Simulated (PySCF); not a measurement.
The PySCF input:
```python
from pyscf import gto, scf, mp

mol = gto.Mole()
mol.atom = '''
    O    -1.03300099   -0.39412693   -0.00168439
    C    -0.02709385    0.41048045   -0.01284311
    O     1.15649400    0.25596664    0.00752085
    H    -0.82538098   -1.35760035    0.03036691
'''
mol.basis = 'def2-tzvp'
mol.spin = 5
mol.verbose = 3
mol.build()

mf = scf.UHF(mol)
mf.kernel()

pt = mp.MP2(mf)
pt.kernel()
print('E(MP2) = %.10f' % pt.e_tot)
mf.analyze()
```

Question: What SCF-reference dipole moment does MP2/def2-TZVP (PySCF) give?

Answer: 3.83 D

Question: Estimate the SCF-reference <S^2> that MP2/def2-TZVP returns for this input.

Answer: 8.772

Question: Estimate the number of basis functions that MP2/def2-TZVP returns for this input.

Answer: 99

The input sets a sextet (five unpaired electrons), an excited spin state of the HOCO radical, whose ground state is a doublet. The dipole moment and <S^2> belong to the sextet solution on which the SCF converged, which isn't shown to be the lowest sextet.
